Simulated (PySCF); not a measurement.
Compound: C5H6F (doublet state).
Cartesian coordinates in Å at the GFN2-xTB level; atoms count from 1:
```
atom  x, y, z in Å
C1    -1.864    0.287    0.166
C2    -0.732   -0.658    0.004
F3    -1.109   -1.943   -0.250
C4     0.582   -0.376    0.083
C5     1.893   -0.711    0.042
C6     1.585    0.712    0.312
H7    -1.486    1.284    0.367
H8    -2.509   -0.030    0.987
H9    -2.475    0.306   -0.739
H10    2.650   -1.440   -0.084
H11    1.749    1.456   -0.463
H12    1.717    1.112    1.313
```

The hyperfine couplings belong to this conformer and change with its torsions.

As a line formula: `C[C](F)C1=CC1` [radical].

Level of theory: UKS B3LYP, pcH-1 on C F H, non-relativistic, mean-field spin-orbit, GIAO in PySCF. The structure is a single GFN2-xTB conformer in the gas phase; no vibrational or solvent corrections. The geometry wasn't refined by DFT: couplings that depend on bond lengths, twists or pyramidal angles can differ widely from those at the functional's own minimum. The SCF solution wasn't tested for stability. ⟨S²⟩ is 0.774 where a pure state has 0.75.

Principal values of hyperfine tensors in MHz (contact and dipolar terms together), for some of the nuclei:

```json
{"atom": "F3", "isotope": "19F", "A1": "-61.71", "A2": "-35.54", "A3": "327.22", "alike by the symmetry of this geometry": "none"}
{"atom": "C5", "isotope": "13C", "A1": "9.98", "A2": "14.61", "A3": "180.35", "alike by the symmetry of this geometry": "none"}
{"atom": "H9", "isotope": "1H", "A1": "58.73", "A2": "59.19", "A3": "66.86", "alike by the symmetry of this geometry": "H8"}
{"atom": "C2", "isotope": "13C", "A1": "8.14", "A2": "10.02", "A3": "151.05", "alike by the symmetry of this geometry": "none"}
{"atom": "C4", "isotope": "13C", "A1": "-80.79", "A2": "-45.16", "A3": "-32.28", "alike by the symmetry of this geometry": "none"}
{"atom": "H12", "isotope": "1H", "A1": "43.87", "A2": "44.78", "A3": "51.90", "alike by the symmetry of this geometry": "H11"}
{"atom": "C1", "isotope": "13C", "A1": "-21.14", "A2": "-19.69", "A3": "-19.46", "alike by the symmetry of this geometry": "none"}
{"atom": "C6", "isotope": "13C", "A1": "-18.90", "A2": "-16.31", "A3": "-13.67", "alike by the symmetry of this geometry": "none"}
```

(1) Give the isotropic coupling of each nucleus in MHz and in mT (g = 2.0033), and the anisotropic part.

(2) What spin density at the nucleus of C5 lies behind its contact coupling (g_N = 1.40482)?

(3) H10 (1H, g_N = 5.58569) isn't in the table. Its spin density at the nucleus is -0.01138 bohr⁻³. What is its contact coupling?

(4) Which nucleus of the table has the largest anisotropic coupling, and what is its form?

(5) What first-order splitting does H9 cause when the field lies along A1, A2 or A3 of its tensor (g taken as isotropic, no quadrupole term)?

Results:

(1) a_iso is a third of the trace, T = A − a_iso, and a(mT) = a(MHz)/(g × 13.996).

```csv
atom,a_iso (MHz),a_iso (mT),T1,T2,T3
F3,76.66,2.734,-138.36,-112.20,250.56
C5,68.32,2.437,-58.34,-53.70,112.04
H9,61.60,2.197,-2.86,-2.40,5.27
C2,56.40,2.012,-48.26,-46.38,94.64
C4,-52.74,-1.881,-28.05,7.58,20.47
H12,46.85,1.671,-2.98,-2.07,5.05
C1,-20.10,-0.717,-1.05,0.41,0.64
C6,-16.30,-0.581,-2.60,-0.02,2.62
```

(2) a_FC = 800.24 MHz bohr³ × g_N × ρ(0)/(2S). With a_FC = 68.32 MHz and 2S = 1, ρ(0) = 0.06077 bohr⁻³.

(3) By the same relation, a_FC = -50.9 MHz. Its full tensor has the principal values -77.53, -50.95, -24.09 MHz.

(4) F3: -138.4, -112.2, 250.6 MHz, rhombic: the two smaller values differ by 10 % of the largest.

(5) 2 lines (I = 1/2), spaced by |A_i|/(g × 13.996): 2.09, 2.11, 2.38 mT along the axes of A1, A2 and A3.

The SMILES draws the unpaired electron on C2; the largest computed Mulliken spin population is on C5 (0.70 against 0.50).

The PySCF run behind this (12 atoms in its input) took 26 s on one thread of Arm Neoverse V2, with a peak memory of 0.8 GiB. The host was shared, so the time is rough.
